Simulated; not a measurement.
Frontier orbitals of C3H5FO, SMILES `C=C(F)OC`.

Cartesian coordinates in Å:
```
C -1.8639 -0.2416 -0.3135
C -0.6620 -0.2871 0.2340
F -0.4915 -0.1357 1.5539
O 0.4729 -0.5323 -0.4112
C 1.5926 0.2709 -0.0525
H -1.9631 -0.3379 -1.3834
H -2.7389 -0.1379 0.3093
H 2.3969 -0.0244 -0.7225
H 1.8914 0.0945 0.9816
H 1.3656 1.3314 -0.1957
```

The species carries charge 0 and has multiplicity 1. Geometry: relaxed with PBE0-D4/def2-TZVP. It is one conformer, not always the lowest. Basis def2-TZVPP, the Gaussian-basis code of the program.

```tsv
functional	HOMO (eV)	LUMO (eV)	gap (eV)
LDA (SPW92)	-5.89	-0.50	5.39
PBE	-5.70	-0.24	5.46
revPBE	-5.62	-0.14	5.48
PBE0	-6.95	0.79	7.74
r2SCAN0	-7.10	0.98	8.08
LC-ωPBE	-9.66	3.11	12.77
ωB97M-V	-9.21	2.78	11.99
```

A quarter of exact exchange (PBE0) shifts PBE's HOMO by −1.25 eV and its LUMO by +1.03 eV; full exchange at long range (ωB97M-V) shifts them by −3.51 and +3.02 eV. The gap opens from 5.46 to 11.99 eV, since occupied levels lose self-interaction and empty ones feel all the electrons. A positive LUMO is unbound and depends on the basis.

LC-ωPBE has ω = 0.4 bohr⁻¹.

Wall-clock times of runs on this molecule (10 atoms): LC-wPBE/def2-TZVPP single point, 1.9 s; B97M-V/def2-TZVPP single point, 4.7 s; wB97M-V/def2-TZVPP single point, 6.5 s; PBE0-D4/def2-TZVP vibrational analysis, 99 s. They ran on 4 threads of Intel Xeon Platinum 8259CL. The hosts were shared with other jobs. The program was a development build.
